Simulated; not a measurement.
Job for the program: R-PBE/def2-TZVPPD on CH4O (SMILES CO) with ghost functions, monomers drawn apart or pushed together. Files ending in .json are basis or fitting sets from the Basis Set Exchange.

Input:
```yaml
crystal:
  periodic: [false, false, false]
  atoms:
    - {symbol: C, position_ang: [0.50753243, 0.40244892, 3.75970690]}
    - {symbol: O, position_ang: [-0.56183089, -0.15726429, 2.98592790]}
    - {symbol: H, position_ang: [0.23586686, 0.45461053, 4.81581070]}
    - {symbol: H, position_ang: [0.66653135, 1.40952649, 3.38190959]}
    - {symbol: H, position_ang: [1.42928182, -0.17149824, 3.64075153]}
    - {symbol: H, position_ang: [-0.73681341, -1.05716880, 3.28132757]}
basis:
  gaussian:
    orbitals: def2-TZVPPD.json
    ghost_atoms:
      - {symbol: F, position_ang: [0.08506701, 0.01289622, 0.23578509]}
      - {symbol: H, position_ang: [-0.21589527, -0.06029420, 1.13358064]}
hamiltonian:
  xc: {name: PBE}
scf: {lower_state_search: off}
```

Output:

```
WARN dft: RAYON_NUM_THREADS=1 ignored (pool sized by the plan → 1); use --threads N
Functional definition: PBE
these checks for a lower state are left out or cut short: stability, starts, cluster_reference, orbital_swaps, neighbouring_geometries, increment
integrals: 0.07 GiB planned
838 factors; their error is unknown
mean field: 0.71 GiB planned
mean field evaluation 1: about -3139.5103 eV, gradient 6.0e1 eV
mean field evaluation 2: about -3118.4485 eV, gradient 1.2e2 eV
mean field evaluation 4: about -3146.4546 eV, gradient 8.4e0 eV
mean field evaluation 8: about -3146.5856 eV, gradient 2.2e-2 eV
mean field evaluation 16: about -3146.5654 eV, gradient 1.1e-5 eV
mean field -3146.56537192 eV, -115.6341445996 hartree, gradient 1.4e-6 eV, S^2 0.000000; 0 other end points of the search recorded, 0 dependent functions left out
reference -3146.56541429 eV, -115.6341461566 hartree; 9, 9 occupied and 193, 193 virtual orbitals, 838 factors
Total energy: -3146.56541429 eV, -115.6341461566 hartree
Checks for a lower state left out: stability, starts, cluster_reference, orbital_swaps, neighbouring_geometries, increment
```

The calculation finished and met its thresholds.

Cost: very roughly 1.5 core-seconds.
